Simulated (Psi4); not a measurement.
# CH5Al (AlH2Me): PBE0/aug-cc-pVDZ

Aim: the vertical singlet–triplet gap of CH5Al (AlH2Me) at PBE0/aug-cc-pVDZ, from 2 runs. Input form: a Python script.

The calculation is run with Psi4 1.11.

4 further runs of the same task are left out: 4 that didn't finish.

## (1) The molecule

CH5Al: 7 atoms, total charge 0, spin state singlet. SMILES: `[H][Al]([H])[CH3]`. Geometry: a GFN2-xTB relaxation, a rough one for these elements and not checked as a minimum.

Bond lengths: Al1–C4 1.985 Å, Al1–H2 1.551 Å, Al1–H3 1.551 Å, C4–H5 1.097 Å, C4–H6 1.098 Å, C4–H7 1.098 Å. Angles: Al1–C4–H5 113.2°, Al1–C4–H6 112.2°, Al1–C4–H7 112.2°, H2–Al1–C4 123.8°, H3–Al1–C4 123.7°, H5–C4–H6 106.1°, H5–C4–H7 105.9°, H6–C4–H7 106.7°, H2–Al1–H3 112.5°.

## (2) Energy and forces at PBE0/aug-cc-pVDZ

File ch5al.xyz:

```xyz
7
CH5Al
Al     0.532240     0.925980    -0.002840
H      2.079610     1.030730     0.039470
H     -0.157080     2.315610    -0.032820
C     -0.456800    -0.794540    -0.002750
H     -0.578610    -1.223840    -1.005100
H     -1.469240    -0.690290     0.408830
H      0.049890    -1.563640     0.595200
```

File calc.py:

```python
import psi4

psi4.set_memory(1600000000)
psi4.set_num_threads(1)
psi4.set_output_file('psi4.out', False)

with open('ch5al.xyz') as f:
    atoms = ''.join(f.readlines()[2:])
m = psi4.geometry('0 1\n' + atoms + 'symmetry c1')

options = {'basis': 'aug-cc-pVDZ', 'puream': True, 'e_convergence': 1e-09, 'd_convergence': 1e-08, 'scf_type': 'pk', 'dft_radial_points': 99, 'dft_spherical_points': 590}
psi4.set_options(options)

e_tot, wfn = psi4.gradient('pbe0', return_wfn=True)
print('gradient / Eh bohr^-1')
print(e_tot.np.round(6))
print(f'energy = {wfn.energy():.10f} Eh')
```

Started as:

```sh
python calc.py
```

psi4.out:

```text
[...]
  Running in c1 symmetry.
[...]
  Nuclear repulsion =   50.267355864409339
[...]
  Multiplicity = 1
[...]
  Nalpha       = 12
  Nbeta        = 12
[...]
    Number of basis functions: 95
[...]
   @RKS iter   1:  -283.05174033478693   -3.91371e-01   7.86171e-03 ADIIS/DIIS
[...]
   @RKS iter   9:  -283.34963999200960   -9.66338e-12   9.41335e-09 DIIS
[...]
    Orbital Energies [Eh]
    ---------------------
    Doubly Occupied:
       1A    -56.161146     2A    -10.211549     3A     -4.176777
       4A     -2.711764     5A     -2.703557     6A     -2.702725
       7A     -0.700501     8A     -0.419751     9A     -0.404587
      10A     -0.404178    11A     -0.301550    12A     -0.300320
[...]
  @RKS Final Energy:  -283.34963999200960
   => Energetics <=
    Nuclear Repulsion Energy =             50.2673558644093390
    One-Electron Energy =                -490.9940869841039444
    Two-Electron Energy =                 176.8623935118834822
    DFT Exchange-Correlation Energy =     -19.4853023841985369
    Empirical Dispersion Energy =           0.0000000000000000
    VV10 Nonlocal Energy =                  0.0000000000000000
    Total Energy =                       -283.3496399920095996
[...]
 Multipole Moments:
 ------------------------------------------------------------------------------------
     Multipole            Electronic (a.u.)      Nuclear  (a.u.)        Total (a.u.)
 ------------------------------------------------------------------------------------
 L = 1.  Multiply by 2.5417464519 to convert [e a0] to [Debye]
 Dipole X            :          1.1463979           -1.3162148           -0.1698169
 Dipole Y            :          1.9933943           -2.2902877           -0.2968935
 Dipole Z            :         -0.0220645            0.0167482           -0.0053163
 Magnitude           :                                                    0.3420698
[...]
  -Total Gradient:
     Atom            X                  Y                   Z
    ------   -----------------  -----------------  -----------------
       1        0.006516626010     0.011531092731     0.000447574303
       2       -0.013580038694     0.003436542788    -0.000267465082
       3        0.009758984978    -0.009985714148     0.000481767696
       4       -0.001110820216    -0.003362284122    -0.003377253020
       5       -0.000982935780    -0.000548317541     0.004273695435
       6        0.002029202266    -0.001830639168    -0.000514398712
       7       -0.002630751563     0.000759695375    -0.001043911909
[...]
```

On the terminal:

```text
gradient / Eh bohr^-1
[[ 0.006517  0.011531  0.000448]
 [-0.01358   0.003437 -0.000267]
 [ 0.009759 -0.009986  0.000482]
 [-0.001111 -0.003362 -0.003377]
 [-0.000983 -0.000548  0.004274]
 [ 0.002029 -0.001831 -0.000514]
 [-0.002631  0.00076  -0.001044]]
energy = -283.3496399920 Eh
```

Wall time 42 s (1 thread of AMD EPYC 7R43 (Zen 3), shared host); peak memory 0.81 GiB.

## (3) The triplet, same level

File job.py:

```python
import psi4

psi4.set_memory(1600000000)
psi4.set_num_threads(1)
psi4.core.set_output_file('output.dat', False)

m = psi4.geometry("""
0 3
Al
H 1 1.551489
H 1 1.551494 2 112.53018
C 1 1.984538 2 123.75085 3 -179.50304
H 4 1.097197 1 113.23503 2 -85.71209
H 4 1.097862 5 106.09659 1 123.4517
H 4 1.098086 5 105.94103 6 113.2066
units angstrom
symmetry c1
no_reorient
no_com
""")

options = {'basis': 'aug-cc-pVDZ', 'reference': 'uks', 'puream': True, 'e_convergence': 1e-09, 'd_convergence': 1e-08, 'scf_type': 'pk', 'dft_radial_points': 99, 'dft_spherical_points': 590, 'maxiter': 200}
psi4.set_options(options)

e, wfn = psi4.gradient('PBE0', molecule=m, return_wfn=True)
psi4.oeprop(wfn, 'WIBERG_LOWDIN_INDICES', 'MULLIKEN_CHARGES', 'DIPOLE', title='PBE0')
print('gradient / Eh bohr^-1')
print(e.np.round(6))
print(f'energy = {wfn.energy():.10f} Eh')
```

Started as:

```sh
python job.py
```

output.dat:

```text
[...]
  Running in c1 symmetry.
[...]
  Nuclear repulsion =   50.267348425548739
[...]
  Multiplicity = 3
[...]
  Nalpha       = 13
  Nbeta        = 11
[...]
    Number of basis functions: 95
[...]
   @UKS iter   1:  -282.84362236761933   -1.83254e-01   8.09384e-03 DIIS/ADIIS
[...]
   @UKS iter  17:  -283.17146672389129   -7.27596e-11   9.86200e-09 DIIS
[...]
   @S^2 Observed:                2.013511902E+00
[...]
    Orbital Energies [Eh]
    ---------------------
    Alpha Occupied:
       1A    -56.168952     2A    -10.210476     3A     -4.187187
       4A     -2.720798     5A     -2.718145     6A     -2.712774
       7A     -0.695352     8A     -0.501505     9A     -0.421032
      10A     -0.397802    11A     -0.393726    12A     -0.314807
      13A     -0.141632
    Alpha Virtual:
      14A     -0.017427    15A      0.000723    16A      0.009821
      17A      0.010761    18A      0.018269    19A      0.042833
      20A      0.045599    21A      0.049444    22A      0.050494
      23A      0.053048    24A      0.069172    25A      0.074436
[...]
  @UKS Final Energy:  -283.17146672389129
   => Energetics <=
    Nuclear Repulsion Energy =             50.2673484255487395
    One-Electron Energy =                -490.5927458716985257
    Two-Electron Energy =                 176.5763906292423258
    DFT Exchange-Correlation Energy =     -19.4224599069838355
    Empirical Dispersion Energy =           0.0000000000000000
    VV10 Nonlocal Energy =                  0.0000000000000000
    Total Energy =                       -283.1714667238912853
[...]
  -Total Gradient:
     Atom            X                  Y                   Z
    ------   -----------------  -----------------  -----------------
       1        0.001056596636     0.050549471879     0.035334076558
       2       -0.000051129145    -0.013017063747    -0.031892583210
       3       -0.000067508999    -0.034215322310    -0.000317031180
       4       -0.005240336523    -0.000494445581    -0.002899877605
       5       -0.002810612464    -0.000754927536    -0.000325076491
       6        0.003399508789    -0.002233324764     0.001512612214
       7        0.003713486927     0.000165791398    -0.001411939954
[...]
 Multipole Moments:
 ------------------------------------------------------------------------------------
     Multipole            Electronic (a.u.)      Nuclear  (a.u.)        Total (a.u.)
 ------------------------------------------------------------------------------------
 L = 1.  Multiply by 2.5417464519 to convert [e a0] to [Debye]
 Dipole X            :          0.0484761           -0.0356629            0.0128132
 Dipole Y            :          2.3008098           -2.1966037            0.1042061
 Dipole Z            :          1.5527233           -1.4668952            0.0858280
 Magnitude           :                                                    0.1356081
[...]
  Mulliken Charges: (a.u.)
   Center  Symbol    Alpha    Beta     Spin     Total
       1    AL     7.14251  6.01272  1.12979 -0.15523
       2     H     0.63173  0.17909  0.45264  0.18918
       3     H     0.62570  0.18270  0.44301  0.19160
       4     C     2.81800  2.86898 -0.05098  0.31302
       5     H     0.58374  0.57593  0.00781 -0.15967
       6     H     0.60136  0.59189  0.00947 -0.19325
       7     H     0.59696  0.58870  0.00825 -0.18566
   Total alpha = 13.00000, Total beta = 11.00000, Total charge = -0.00000
  Wiberg Bond Indices using Orthogonal Lowdin Orbitals:
[...]
```

On the terminal:

```text
gradient / Eh bohr^-1
[[ 1.0570e-03  5.0549e-02  3.5334e-02]
 [-5.1000e-05 -1.3017e-02 -3.1893e-02]
 [-6.8000e-05 -3.4215e-02 -3.1700e-04]
 [-5.2400e-03 -4.9400e-04 -2.9000e-03]
 [-2.8110e-03 -7.5500e-04 -3.2500e-04]
 [ 3.4000e-03 -2.2330e-03  1.5130e-03]
 [ 3.7130e-03  1.6600e-04 -1.4120e-03]]
energy = -283.1714667239 Eh
```

Wall time 92 s (1 thread of AMD EPYC 7R43 (Zen 3), shared host); peak memory 0.81 GiB.

## (4) Outcome

At PBE0/aug-cc-pVDZ:

```
                                        quantity          value
                           singlet: total energy  -283.34964 Eh
                          singlet: dipole moment         0.87 D
                            singlet: HOMO energy       -8.17 eV
                            singlet: LUMO energy       -1.38 eV
                          singlet: HOMO–LUMO gap        6.79 eV
               singlet: largest force on an atom     0.720 eV/Å
                           triplet: total energy  -283.17147 Eh
                          triplet: dipole moment         0.34 D
     triplet: HOMO energy (highest over α and β)       -3.85 eV
                                   triplet: ⟨S²⟩          2.014
               triplet: largest force on an atom     3.172 eV/Å
vertical energy of the triplet above the singlet       4.848 eV
```

At this shape the triplet lies 4.85 eV (468 kJ/mol) above the singlet. The largest force (singlet) is 0.72 eV/Å: the shape isn't a stationary point for this species at this level. Mulliken charges (triplet) run from -0.19 on H6 to +0.31 on C4; in a basis this large or diffuse they mean little.
